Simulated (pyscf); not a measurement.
## Elimination: HO–Ta(Cl)(Cl)(Cl)–Cl → O=Ta(Cl)(Cl)–Cl + HCl

Gas phase, singlet surface, charge 0. Bonds broken: O1–H7, Ta2–Cl3. Bonds formed: Cl3–H7. PySCF, gas phase, ωB97X-D3(BJ)/def2-SVP geometries.

Transition state (Å):

```xyz
7

O     -0.8377    -0.1697     1.2479
Ta    -0.0217    -0.2076    -0.3253
Cl    -2.4175    -1.3989    -0.5115
Cl    -0.8215     1.2668    -1.8781
Cl     0.8477    -2.2338    -0.9278
Cl     1.9328     0.8512     0.1435
H     -1.8637    -0.7908     0.7576
```

One imaginary mode, 1107i cm⁻¹; descent along it reached the two sides named, in the forms told below.

```csv
bond,change,reactant side (Å),saddle,product side
O1–H7,breaks,0.966,1.296,2.473
Ta2–Cl3,breaks,2.343,2.7,3.0
Cl3–H7,forms,2.9,1.512,1.290
```

Electronic energies relative to the reactant's trigonal-bipyramidal minimum with OH axial (kcal/mol). The descent ends in another minimum, with OH equatorial, which is level with it at ωB97X-D3(BJ)/def2-SVP and slightly lower at ωB97X-D3(BJ)/def2-TZVP, so that barriers from there are slightly higher at that level:

| level | barrier | reaction energy | reverse barrier |
|---|---|---|---|
| ωB97X-D3(BJ)/def2-TZVP | 23.9 | +21.0 | 2.9 |
| PBE/def2-TZVP | 17.6 | +13.8 | 3.9 |
| r²SCAN/def2-TZVP | 20.4 | +17.8 | 2.6 |
| B3LYP-D3(BJ)/def2-TZVP | 22.3 | +16.9 | 5.4 |
| PBE0-D3(BJ)/def2-TZVP | 21.6 | +18.4 | 3.1 |
| M06-2X/def2-TZVP | 23.1 | +17.6 | 5.5 |
| ωB97M-D3(BJ)/def2-TZVP | 23.0 | +15.3 | 7.7 |
| HF/def2-TZVP | 35.3 | +14.5 | 20.8 |

With ωB97M-D3(BJ)/def2-TZVP energies and thermal terms (ideal gas, 1 atm, RRHO with modes under 100 cm⁻¹ raised to 100, one conformer, R ln 2 for rigid chiral ones), in kcal/mol:

```
T (K)   ΔH‡   ΔG‡     ΔH     ΔG
-----  ----  ----  -----  -----
298    19.4  19.3  +12.9   +2.6
600    18.7  19.6  +12.2   -7.5
900    18.3  20.2  +11.4  -17.2
1200   18.0  20.8  +10.6  -26.6
```

On the product side the descent ends in an adduct with a Cl–Ta contact, 5.2 kcal/mol under the separated species and 8.1 kcal/mol under the saddle at ωB97X-D3(BJ)/def2-TZVP. What is counted as broken (Cl–Ta) persists as a longer contact in the product adduct; parting that adduct is a step of its own. This is the saddle that the search found; another between the same sides may lie lower. Elements past Kr carry the def2 core potentials, without spin-orbit coupling.
